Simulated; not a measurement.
Isolated molecules relaxed with PBE0-D4/def2-TZVP; ΔE leaves out vibrations. CCSD(T)/CBS is the MP2 limit (def2-TZVPP, def2-QZVPP) plus CCSD(T) − MP2 in def2-TZVPP, frozen cores. One conformer a species, not always the lowest.

Reaction (isomerisation): `CC1=CCCO1` → `C=C=C(C)OC`

| species | MP2/def2-TZVPP energy (Eh) |
| --- | --- |
| `CC1=CCCO1` | -270.00025 |
| `C=C=C(C)OC` | -269.93440 |

Question: Work out ΔE.

Answer: ΔE = (-269.93440) − (-270.00025) = 0.06585 Eh = +172.9 kJ/mol. CCSD(T)/CBS gives +162.9 kJ/mol.

Largest T1 diagnostic among the species: 0.012.

The D4 term adds +3.5 kJ/mol with B3LYP and +1.5 kJ/mol with PBE0; it sums over pairs of atoms, weighted by their polarisabilities, and B3LYP, whose exchange is more repulsive, gets the larger term. From PBE to PBE0 (25 % exact exchange), in def2-TZVPP and without D4, ΔE moves by +16.2 kJ/mol.

B3LYP here is the variant with VWN-RPA as its local correlation; programs differ in this.

Wall times of runs on species here (14 atoms): PBE0-D4/def2-TZVPP single point (2 runs), 3.5 to 3.8 s each; CCSD(T)/def2-TZVPP single point (2 runs), 9.2 to 16 min each. They ran on 4 threads of Arm Neoverse V1 or Intel Xeon Platinum 8488C. The hosts were shared, and the program was a development build.
